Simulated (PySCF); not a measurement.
Identify the unknown among the candidates.

All candidates are C4H7O (doublet state).

| technique | computed result |
| --- | --- |
| Dipole | 0.88 D [PBE0-D3(BJ)/def2-SVP] |
| Rotational structure | rotational constants A, B, C: 17.362, 2.968, 2.575 GHz [PBE0-D3(BJ)/def2-SVP] |
| EPR g | 2.00261 [unrestricted B3LYP/IGLO-III on C O, pcH-1 on H, mean-field spin–orbit] |
| EPR couplings | largest isotropic hyperfine couplings (means over sets of like nuclei): 1H +121.6 (×2), 13C +84.5, 1H -65.8 (×2), 13C -37.3, 17O +1.6 MHz [unrestricted B3LYP/IGLO-III on C O, pcH-1 on H] |

Gas-phase values; electronic properties from PySCF, density fitting. Levels stand in brackets. Geometry: PBE0-D3(BJ)/def2-SVP, one conformer, isolated molecule. Couplings of like nuclei are plain means over topologically equivalent atoms, as if these changed places fast (by rotation of a methyl-like group, say); in this geometry the members of some sets differ.

Task: Which candidate is it?
A. `[CH2]COC=C` [doublet state]
B. `C=CO[CH]C` [doublet state]
C. `[H]/[C]=C/OCC` [doublet state]
D. `C=[C]OCC` [doublet state]

Result: A. It is `[CH2]COC=C` [doublet state]. Numbering: `[CH2:1][CH2:2][O:3][CH:4]=[CH2:5]`. By its constants the optimised geometry is an asymmetric top. The largest Mulliken spin population (1.10) sits on a carbon bonded to C and 2 H [C1]. The couplings belong to: 1H +121.6 MHz, hydrogen on C2; 13C +84.5 MHz, carbon bonded to C and 2 H [C1]; 1H -65.8 MHz, hydrogen on C1; 13C -37.3 MHz, carbon bonded to C, O and 2 H [C2]; 17O +1.6 MHz, oxygen bonded to 2 C [O3].

The others, at the same levels:
- `[H]/[C]=C/OCC` [doublet state] fails: its computed isotropic g value is 2.00238 (against 2.00261) and dipole moment is 0.43 D (against 0.88 D).
- `C=[C]OCC` [doublet state] fails: its computed isotropic g value is 2.00221 (against 2.00261), rotational constant A is 19.338 GHz (against 17.362 GHz) and dipole moment is 2.24 D (against 0.88 D).
- `C=CO[CH]C` [doublet state] fails: its computed isotropic g value is 2.00303 (against 2.00261), rotational constant A is 28.451 GHz (against 17.362 GHz) and smallest rotational constant is 2.241 GHz (against 2.575 GHz).

Each candidate is one conformer, not necessarily the lowest. Dipoles, sizes and rotational constants follow the conformer. The torsions of the flexible species, by atom-mapped SMILES:
- `[CH2:1][CH2:2][O:3][CH:4]=[CH2:5]`: C1–C2–O3–C4 180°, C2–O3–C4–C5 0°
- `[H]/[C:1]=[CH:2]/[O:3][CH2:4][CH3:5]`: C1–C2–O3–C4 0°, C2–O3–C4–C5 180°
- `[CH2:1]=[C:2][O:3][CH2:4][CH3:5]`: C1–C2–O3–C4 -3°, C2–O3–C4–C5 -178°
- `[CH2:1]=[CH:2][O:3][CH:4][CH3:5]`: C1–C2–O3–C4 -179°, C2–O3–C4–C5 -173°

Timing: 8 timed runs behind this (inputs of 12 atoms) took 26 s to 1.9 min of wall time each (median 45 s), on one thread (processor not recorded).
